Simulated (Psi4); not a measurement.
# NH2 (SMILES [NH2]): UBLYP/def2-TZVPPD

Aim: the vertical doublet–quartet gap of NH2 at UBLYP/def2-TZVPPD, from 2 runs. 

The results are computed with Psi4 1.11.

## (1) The system as given

NH2: 3 atoms, total charge 0, spin state doublet. SMILES: `[NH2]`. The coordinates come from a PBE0-D4/def2-TZVP relaxation.

Bond lengths: N1–H2 1.027 Å, N1–H3 1.027 Å. Angles: H2–N1–H3 103.1°.

## (2) Energy and forces at UBLYP/def2-TZVPPD

Contents of input.json:

```json
{
 "schema_name": "qcschema_input",
 "schema_version": 1,
 "molecule": {
  "schema_name": "qcschema_molecule",
  "schema_version": 2,
  "symbols": ["N", "H", "H"],
  "geometry": [0.63700778, -0.37796412, 0.31403469, 0.24708169, 1.52296808, 0.30127904, -0.88408947, -1.14498506, -0.61529483],
  "molecular_charge": 0,
  "molecular_multiplicity": 2,
  "fix_symmetry": "c1",
  "fix_com": true,
  "fix_orientation": true
 },
 "driver": "gradient",
 "model": {
  "method": "blyp",
  "basis": "def2-TZVPPD"
 },
 "keywords": {
  "reference": "uks",
  "puream": true,
  "e_convergence": 1e-09,
  "d_convergence": 1e-08,
  "scf_type": "pk",
  "dft_radial_points": 99,
  "dft_spherical_points": 590,
  "maxiter": 100
 }
}
```

The run is started by

```console
$ psi4 --qcschema input.json -n 1 --memory 2200MB
```

stdout:

```text
[...]
  Running in c1 symmetry.
[...]
  Nuclear repulsion =    7.543471866975350
[...]
  Multiplicity = 2
[...]
  Nalpha       = 5
  Nbeta        = 4
[...]
    Number of basis functions: 71
[...]
   @UKS iter   1:   -55.71396477072538   -2.28290e-01   8.89445e-03 ADIIS/DIIS
[...]
   @UKS iter  10:   -55.88686037429837   -8.17124e-13   1.00878e-09 DIIS
[...]
   @S^2 Observed:                7.527422140E-01
[...]
    Orbital Energies [Eh]
    ---------------------
    Alpha Occupied:
       1A    -14.041092     2A     -0.774236     3A     -0.424731
       4A     -0.282732     5A     -0.267977
    Alpha Virtual:
       6A     -0.013868     7A      0.059505     8A      0.104190
       9A      0.111420    10A      0.136848    11A      0.154776
      12A      0.167955    13A      0.221981    14A      0.260952
      15A      0.267247    16A      0.278172    17A      0.333878
      18A      0.412816    19A      0.412951    20A      0.518324
      21A      0.527454    22A      0.538073    23A      0.582836
      24A      0.655893    25A      0.751071    26A      0.844731
[...]
  @UKS Final Energy:   -55.88686037429837
   => Energetics <=
    Nuclear Repulsion Energy =              7.5434718669753504
    One-Electron Energy =                 -90.1828307604655919
    Two-Electron Energy =                  34.3266430084177188
    DFT Exchange-Correlation Energy =      -7.5741444892258478
    Empirical Dispersion Energy =           0.0000000000000000
    VV10 Nonlocal Energy =                  0.0000000000000000
    Total Energy =                        -55.8868603742983652
[...]
 Multipole Moments:
 ------------------------------------------------------------------------------------
     Multipole            Electronic (a.u.)      Nuclear  (a.u.)        Total (a.u.)
 ------------------------------------------------------------------------------------
 L = 1.  Multiply by 2.5417464519 to convert [e a0] to [Debye]
 Dipole X            :         -4.3548233            3.8220467           -0.5327767
 Dipole Y            :          2.5838878           -2.2677658            0.3161220
 Dipole Z            :         -2.1468725            1.8842270           -0.2626454
 Magnitude           :                                                    0.6728794
[...]
  -Total Gradient:
     Atom            X                  Y                   Z
    ------   -----------------  -----------------  -----------------
       1       -0.007138133862     0.004232009190    -0.003519283695
       2        0.001512058586    -0.006965045369     0.000093149893
       3        0.005626293695     0.002732906530     0.003426241472
[...]
```

The result, in JSON:

```text
{
 "driver": "gradient",
 "model": {
  "method": "blyp",
  "basis": "def2-TZVPPD"
 },
 "success": true,
 "return_result": [-0.007138133861975399, 0.0042320091903895185, -0.003519283695112646, 0.0015120585861956963, -0.006965045369045242, 9.314989291399518e-05, 0.005626293694692669, 0.0027329065302006683, 0.0034262414717690093],
 "properties": {
  "calcinfo_nbasis": 71,
  "calcinfo_nmo": 71,
  "calcinfo_nalpha": 5,
  "calcinfo_nbeta": 4,
  "calcinfo_natom": 3,
  "nuclear_repulsion_energy": 7.54347186697535,
  "return_energy": -55.886860374298365,
  "return_gradient": [-0.007138133861975399, 0.0042320091903895185, -0.003519283695112646, 0.0015120585861956963, -0.006965045369045242, 9.314989291399518e-05, 0.005626293694692669, 0.0027329065302006683, 0.0034262414717690093],
  "scf_one_electron_energy": -90.18283076046559,
  "scf_two_electron_energy": 34.32664300841772,
  "scf_xc_energy": -7.574144489225848,
  "scf_dipole_moment": [-0.5327766689542655, 0.31612196186298647, -0.2626454253991186],
  "scf_total_energy": -55.886860374298365,
  "scf_total_gradient": [-0.007138133861975399, 0.0042320091903895185, -0.003519283695112646, 0.0015120585861956963, -0.006965045369045242, 9.314989291399518e-05, 0.005626293694692669, 0.0027329065302006683, 0.0034262414717690093],
  "scf_iterations": 10
 }
}
```

Wall time 22 s (1 thread of Intel Xeon at 2.50GHz (Skylake/Cascade Lake), shared host); peak memory 0.61 GiB.

## (3) The quartet: a single-point energy at UBLYP/def2-TZVPPD

Contents of job.in:

```
memory 2200 mb

molecule {
  0 4
  N
  H 1 r2
  H 1 r3 2 a3

  r2 = 1.026897
  r3 = 1.026892
  a3 = 103.0934
  symmetry c1
  no_reorient
  no_com
}

set basis def2-TZVPPD
set reference uks
set puream true
set e_convergence 1e-09
set d_convergence 1e-08
set scf_type pk
set dft_radial_points 99
set dft_spherical_points 590
set maxiter 100

energy_value, wavefunction = energy('blyp', return_wfn=True)
oeprop(wavefunction, 'MULLIKEN_CHARGES', 'MAYER_INDICES', 'DIPOLE')
```

The run is started by

```console
$ psi4 job.in job.out -n 1
```

job.out:

```text
[...]
  Running in c1 symmetry.
[...]
  Nuclear repulsion =    7.543469834310265
[...]
  Multiplicity = 4
[...]
  Nalpha       = 6
  Nbeta        = 3
[...]
    Number of basis functions: 71
[...]
   @UKS iter   1:   -55.57349167522217   -8.78170e-02   4.35191e-03 ADIIS/DIIS
[...]
   @UKS iter  10:   -55.61259798206498   -1.15818e-12   4.95727e-09 DIIS
[...]
   @S^2 Observed:                3.752161007E+00
[...]
    Orbital Energies [Eh]
    ---------------------
    Alpha Occupied:
       1A    -14.238675     2A     -0.934084     3A     -0.564505
       4A     -0.510980     5A     -0.429027     6A     -0.075558
    Alpha Virtual:
       7A     -0.014715     8A      0.032466     9A      0.060593
      10A      0.083367    11A      0.087690    12A      0.122894
      13A      0.173540    14A      0.185419    15A      0.197172
      16A      0.203366    17A      0.274480    18A      0.341197
      19A      0.349947    20A      0.421164    21A      0.442630
      22A      0.456408    23A      0.509615    24A      0.570916
      25A      0.679816    26A      0.770583    27A      0.825944
[...]
  @UKS Final Energy:   -55.61259798206498
   => Energetics <=
    Nuclear Repulsion Energy =              7.5434698343102653
    One-Electron Energy =                 -88.6219953504725595
    Two-Electron Energy =                  32.9233225183122968
    DFT Exchange-Correlation Energy =      -7.4573949842149814
    Empirical Dispersion Energy =           0.0000000000000000
    VV10 Nonlocal Energy =                  0.0000000000000000
    Total Energy =                        -55.6125979820649832
[...]
 Multipole Moments:
 ------------------------------------------------------------------------------------
     Multipole            Electronic (a.u.)      Nuclear  (a.u.)        Total (a.u.)
 ------------------------------------------------------------------------------------
 L = 1.  Multiply by 2.5417464519 to convert [e a0] to [Debye]
 Dipole X            :          1.2328298           -0.8198494            0.4129804
 Dipole Y            :          0.9790194           -0.6510514            0.3279680
 Dipole Z            :          0.0000000            0.0000000            0.0000000
 Magnitude           :                                                    0.5273669
[...]
  Mulliken Charges: (a.u.)
   Center  Symbol    Alpha    Beta     Spin     Total
       1     N     6.03192  2.37501  3.65691 -1.40693
       2     H    -0.01596  0.31249 -0.32845  0.70346
       3     H    -0.01596  0.31250 -0.32846  0.70347
   Total alpha =  6.00000, Total beta =  3.00000, Total charge =  0.00000
  Mayer Bond Indices:
  Total Bond Index:
  Irrep: 1 Size: 3 x 3
[...]
```

Run time: 18 s. Hardware: 1 thread of Intel Xeon at 2.50GHz (Skylake/Cascade Lake), shared host; peak memory 0.61 GiB.

## (4) Summary of results

At UBLYP/def2-TZVPPD:

| quantity | value |
| --- | --- |
| doublet: total energy | -55.88686 Eh |
| doublet: dipole moment | 1.71 D |
| doublet: HOMO energy (highest over α and β) | -7.15 eV |
| doublet: LUMO energy (lowest over α and β) | -4.58 eV |
| doublet: ⟨S²⟩ | 0.753 |
| doublet: largest force on an atom | 0.464 eV/Å |
| quartet: total energy | -55.61260 Eh |
| quartet: dipole moment | 1.34 D |
| quartet: HOMO energy (highest over α and β) | -2.06 eV |
| quartet: ⟨S²⟩ | 3.752 |
| vertical energy of the quartet above the doublet | 7.463 eV |

In words: At this shape the quartet lies 7.46 eV (720 kJ/mol) above the doublet. The largest force (doublet) is 0.46 eV/Å: the shape isn't a stationary point for this species at this level. Mulliken charges (quartet) run from -1.41 on N1 to +0.70 on H3; in a basis this large or diffuse they mean little.
